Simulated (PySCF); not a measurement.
Molecule: SMILES C1C(=O)OC1, C3H4O2.

Bonds (- single, = double, # triple, : aromatic): O1=C2, C2-C3, C3-C4, C4-O5, O5-C2. C3 carries H6, H7; C4 carries H8, H9.

Frames of a GFN2-xTB Langevin trajectory at 300 K; GIAO PBE0/pcSseg-1 shieldings in PySCF, gas phase, non-relativistic; equivalent atoms averaged within each frame.

Referencing at the same level of theory: ¹⁷O (336.08 ppm) against H2O; ¹³C (186.93 ppm), ¹H (31.72 ppm) vs TMS. The references are static minima.

**Question.** How do the shifts (ppm) fluctuate along the trajectory?

**Answer.** 
```
         time (fs)     O1     O5     C2    C4    C3  H8/H9  H6/H7
optimised geometry  437.9  290.7  171.1  58.9  42.2   4.19   3.38
               250  413.1  259.2  163.9  57.1  42.1   4.76   3.54
               425  439.7  263.6  168.1  55.9  48.8   3.87   4.59
               625  460.5  292.3  173.2  54.9  41.1   3.29   3.82
               800  430.7  305.6  171.7  68.5  49.1   5.19   3.61
              1000  439.1  330.9  171.3  62.4  44.0   4.41   3.78
    mean of frames  436.6  290.3  169.7  59.7  45.0   4.30   3.87
standard deviation   17.1   29.8    3.7   5.7   3.7   0.75   0.42
```

5 frames give an uncertainty of the mean of about the standard deviation over 2.2 at best, since frames this close in time may not be independent; classical motion lacks zero-point vibration, and the reference would need the same averaging.

Cost: 6 timed runs behind this (PBE0/pcSseg-1 NMR shielding; inputs of 9 atoms) took 4.6 to 6 s of wall time each (median 4.8 s), on one thread of AMD EPYC 7B13 (where recorded). Some hosts were shared, so the times are rough.
